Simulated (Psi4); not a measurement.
**UBLYP/def2-SVPD run of SiN2H5 (SMILES N[SiH]N)**

What is the vertical electron affinity of SiN2H5 at UBLYP/def2-SVPD? 

The calculation is run with Psi4 1.11.

### 1 The structure to begin with

SiN2H5 has 8 atoms, charge 0, and is taken as a doublet. As SMILES, `N[SiH]N`. Geometry: relaxed at PBE0-D4/def2-TZVP. This is one conformer, not always the lowest.

Bond lengths: N1–Si2 1.713 Å, Si2–N3 1.720 Å, N1–H4 1.008 Å, N1–H5 1.005 Å, Si2–H6 1.504 Å, N3–H7 1.008 Å, N3–H8 1.008 Å. Angles: N1–Si2–N3 106.1°, N1–Si2–H6 117.2°, N3–Si2–H6 103.6°, Si2–N1–H4 122.2°, Si2–N1–H5 121.8°, Si2–N3–H7 120.2°, Si2–N3–H8 119.6°, H4–N1–H5 112.8°, H7–N3–H8 111.5°.

### 2 The energy at UBLYP/def2-SVPD

File job.in:

```
memory 2200 MB

molecule molecule1 {
  0 2
  N     -1.94074873     1.17559862    -1.45187658
  Si     0.99720848     1.09585218    -0.09580911
  N      1.49193878    -1.98912572     0.80332258
  H     -3.43533312     0.27306543    -0.68899415
  H     -2.45021889     2.54999643    -2.65846671
  H      1.35379980     2.55887815     2.31510348
  H      1.38101185    -3.39016867    -0.48225811
  H      2.77581870    -2.38199978     2.15334292
  units au
  symmetry c1
  no_reorient
  no_com
}

set reference uks
set puream true
set e_convergence 1e-09
set d_convergence 1e-08
set scf_type pk
set dft_radial_points 99
set dft_spherical_points 590
set maxiter 100

energy_value, wavefunction = energy("blyp/def2-SVPD", return_wfn=True)
oeprop(wavefunction, "QUADRUPOLE", "DIPOLE", "LOWDIN_CHARGES")
```

The run is started by

```
$ psi4 -i job.in -o job.out -n 1
```

job.out, cut to the lines that bear on the results:

```text
[...]
  Running in c1 symmetry.
[...]
  Nuclear repulsion =  111.028710903504304
[...]
  Multiplicity = 2
[...]
  Nalpha       = 17
  Nbeta        = 16
[...]
    Number of basis functions: 104
[...]
   @UKS iter   1:  -401.15106032595156    2.11570e-01   1.16346e-02 DIIS/ADIIS
[...]
   @UKS iter  13:  -401.79902324390446   -1.39835e-11   9.74574e-09 DIIS
[...]
   @S^2 Observed:                7.515450295E-01
[...]
    Orbital Energies [Eh]
    ---------------------
    Alpha Occupied:
       1A    -65.479862     2A    -14.007208     3A    -13.998710
       4A     -5.061374     5A     -3.485387     6A     -3.483965
       7A     -3.482729     8A     -0.769612     9A     -0.746855
      10A     -0.472727    11A     -0.446222    12A     -0.437798
      13A     -0.364356    14A     -0.320516    15A     -0.255673
      16A     -0.220580    17A     -0.136977
    Alpha Virtual:
      18A     -0.004231    19A      0.003581    20A      0.043376
      21A      0.060526    22A      0.066609    23A      0.072406
      24A      0.076656    25A      0.100829    26A      0.116822
[...]
  @UKS Final Energy:  -401.79902324390446
   => Energetics <=
    Nuclear Repulsion Energy =            111.0287109035043045
    One-Electron Energy =                -773.3519122343434447
    Two-Electron Energy =                 297.0914324061695879
    DFT Exchange-Correlation Energy =     -36.5672543192349409
    Empirical Dispersion Energy =           0.0000000000000000
    VV10 Nonlocal Energy =                  0.0000000000000000
    Total Energy =                       -401.7990232439044576
[...]
 Multipole Moments:
 ------------------------------------------------------------------------------------
     Multipole            Electronic (a.u.)      Nuclear  (a.u.)        Total (a.u.)
 ------------------------------------------------------------------------------------
 L = 1.  Multiply by 2.5417464519 to convert [e a0] to [Debye]
 Dipole X            :        -10.6398331           10.4443274           -0.1955057
 Dipole Y            :         -9.6309628            9.2570124           -0.3739504
 Dipole Z            :          5.1988437           -5.2424781           -0.0436344
 Magnitude           :                                                    0.4242232
 L = 2.  Multiply by 1.3450342976 to convert [e a0^2] to [Debye ang]
 Quadrupole XX       :       -103.7734450           85.1188786          -18.6545665
 Quadrupole XY       :         34.0351937          -36.4610381           -2.4258444
[...]
```

Wall time 48 s (1 thread of Intel Xeon Platinum 8259CL at 2.50GHz (Skylake/Cascade Lake), shared host); peak memory 1.1 GiB.

### 3 The singlet anion at the same level

File calc.inp:

```
memory 2.2 GB

molecule system {
  -1 1
  N     -1.027000     0.622100    -0.768300
  Si     0.527700     0.579900    -0.050700
  N      0.789500    -1.052600     0.425100
  H     -1.817900     0.144500    -0.364600
  H     -1.296600     1.349400    -1.406800
  H      0.716400     1.354100     1.225100
  H      0.730800    -1.794000    -0.255200
  H      1.468900    -1.260500     1.139500
  symmetry c1
}

set basis def2-SVPD
set reference rks
set puream true
set e_convergence 1e-09
set d_convergence 1e-08
set scf_type pk
set dft_radial_points 99
set dft_spherical_points 590

E, wfn = energy("blyp", return_wfn=True)
oeprop(wfn, "LOWDIN_CHARGES", "MAYER_INDICES", "WIBERG_LOWDIN_INDICES", title="BLYP")
```

The run is started by

```
$ psi4 -i calc.inp -o calc.out -n 1
```

calc.out, cut to the lines that bear on the results:

```text
[...]
  Running in c1 symmetry.
[...]
  Nuclear repulsion =  111.028710907775093
[...]
  Multiplicity = 1
[...]
  Nalpha       = 17
  Nbeta        = 17
[...]
    Number of basis functions: 104
[...]
   @RKS iter   1:  -400.96996900093598    3.92661e-01   1.24259e-02 ADIIS/DIIS
[...]
   @RKS iter  13:  -401.78854088610518   -5.79803e-12   8.21482e-09 DIIS
[...]
    Orbital Energies [Eh]
    ---------------------
    Doubly Occupied:
       1A    -65.242663     2A    -13.808872     3A    -13.798872
       4A     -4.825578     5A     -3.249395     6A     -3.248296
       7A     -3.245266     8A     -0.573279     9A     -0.551324
      10A     -0.267681    11A     -0.256445    12A     -0.241796
      13A     -0.164767    14A     -0.108401    15A     -0.052272
      16A     -0.024055    17A      0.102343
[...]
  @RKS Final Energy:  -401.78854088610518
   => Energetics <=
    Nuclear Repulsion Energy =            111.0287109077750927
    One-Electron Energy =                -780.2125505781378934
    Two-Electron Energy =                 304.1608868750697070
    DFT Exchange-Correlation Energy =     -36.7655880908121375
    Empirical Dispersion Energy =           0.0000000000000000
    VV10 Nonlocal Energy =                  0.0000000000000000
    Total Energy =                       -401.7885408861051815
[...]
 Multipole Moments:
 ------------------------------------------------------------------------------------
     Multipole            Electronic (a.u.)      Nuclear  (a.u.)        Total (a.u.)
 ------------------------------------------------------------------------------------
 L = 1.  Multiply by 2.5417464519 to convert [e a0] to [Debye]
 Dipole X            :          0.3330280           -1.0399584           -0.7069304
 Dipole Y            :         -0.2888046           -0.9494806           -1.2382852
 Dipole Z            :         -0.3927885            0.7702429            0.3774545
 Magnitude           :                                                    1.4749822
[...]
```

Wall time 30 s (1 thread of Intel Xeon Platinum 8259CL at 2.50GHz (Skylake/Cascade Lake), shared host); peak memory 1.1 GiB.

### 4 What came out

At UBLYP/def2-SVPD:

| quantity | value |
| --- | --- |
| doublet SiN2H5: total energy | -401.79902 Eh |
| doublet SiN2H5: dipole moment | 1.08 D |
| doublet SiN2H5: HOMO energy (highest over α and β) | -3.73 eV |
| doublet SiN2H5: LUMO energy (lowest over α and β) | -2.36 eV |
| doublet SiN2H5: ⟨S²⟩ | 0.752 |
| singlet anion: total energy | -401.78854 Eh |
| singlet anion: HOMO energy | 2.78 eV |
| singlet anion: LUMO energy | 4.11 eV |
| singlet anion: HOMO–LUMO gap (to an unbound level, set by the basis) | 1.33 eV |
| vertical electron affinity (to the singlet anion) | -0.285 eV |

The anion lies 0.29 eV (27.5 kJ/mol) above the neutral: the electron isn't bound at this level, and such a value depends on the basis. The HOMO (singlet anion) lies at positive energy, 2.78 eV, as semi-local functionals often give for anions; only total energies tell whether the electron is bound.
